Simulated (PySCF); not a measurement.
Löwdin shares of the frontier orbitals

2,2-dimethylthiirane, C4H8S.
Z-matrix (Å and degrees, GFN2-xTB geometry), rows numbered from 1:
```
C 
C   1  1.5082
C   2  1.5082  1  114.88
C   2  1.4834  1  118.37  3  -147.74
S   4  1.8039  2   66.53  1  -106.75
H   1  1.0899  2  109.79  3    63.09
H   1  1.0874  2  110.75  3  -176.68
H   1  1.0881  2  110.42  3   -56.51
H   3  1.0874  2  110.72  1   176.73
H   3  1.0881  2  110.40  1    56.57
H   3  1.0898  2  109.82  1   -63.03
H   4  1.0822  2  118.87  5   106.37
H   4  1.0822  2  118.89  5  -106.45
```

The calculation used TDDFT B3LYP/def2-SVPD, vertical, gas phase, core orbitals frozen in the response in PySCF.

Frontier orbitals with the atoms that hold most of them (Löwdin shares over 4%, at most four atoms; ? is withheld):

```json
{"orbital": "LUMO+2", "ε (eV)": "0.81", "atoms": "S5 77%, C4 6%, C2 6%"}
{"orbital": "LUMO+1", "ε (eV)": "0.39", "atoms": "S5 16%, C1 16%, C3 16%, H8 7%"}
{"orbital": "LUMO", "ε (eV)": "-0.14", "atoms": "?"}
{"orbital": "HOMO", "ε (eV)": "-6.19", "atoms": "?"}
{"orbital": "HOMO-1", "ε (eV)": "-8.07", "atoms": "S5 39%, C2 24%, C4 10%, C3 6%"}
{"orbital": "HOMO-2", "ε (eV)": "-8.67", "atoms": "S5 36%, C4 32%, C2 13%, C1 4%"}
{"orbital": "HOMO-3", "ε (eV)": "-9.89", "atoms": "C3 23%, C1 23%, C2 21%, H9 9%"}
```

(1) Which atoms hold the HOMO, and with what shares?

(2) Give the leading atoms of the LUMO.

(3) The HOMO–LUMO gap is 6.06 eV. Where does the response calculation put the lowest singlet, and from which orbitals?

(4) Give energy, strength and leading configuration of S1 and S2, and follow the Löwdin shares of the leading atoms from the occupied to the empty orbital.

## Answers

(1) S5 (bonded to 2 C) 75%; C4 (bonded to C, S and 2 H) 9%; C2 (bonded to 3 C and S) 6%. By element: sulfur 75%, carbon 15% or more.

(2) S5 (bonded to 2 C) 51%; C4 (bonded to C, S and 2 H) 18%; C2 (bonded to 3 C and S) 13%. By element: sulfur 51%, carbon 31% or more.

(3) S1 is at 4.72 eV (f = 0.0001), 1.33 eV below the gap, made of HOMO→LUMO (97%). Without the coupling terms of the response equations the lowest excitation would equal the gap.

(4) 
- S1 (4.72 eV, f 0.0001), HOMO→LUMO (97%): S5 75% → 51%, C4 9% → 18%
- S2 (5.76 eV, f 0.021), HOMO→LUMO+1 (97%): S5 75% → 16%, C4 9% → at most 8%, C1 at most 4% → 16%

Time: 18 s (with the writing of density and orbital grids); peak memory 0.70 GiB. Hardware: Arm Neoverse V2, one thread, on a shared host.
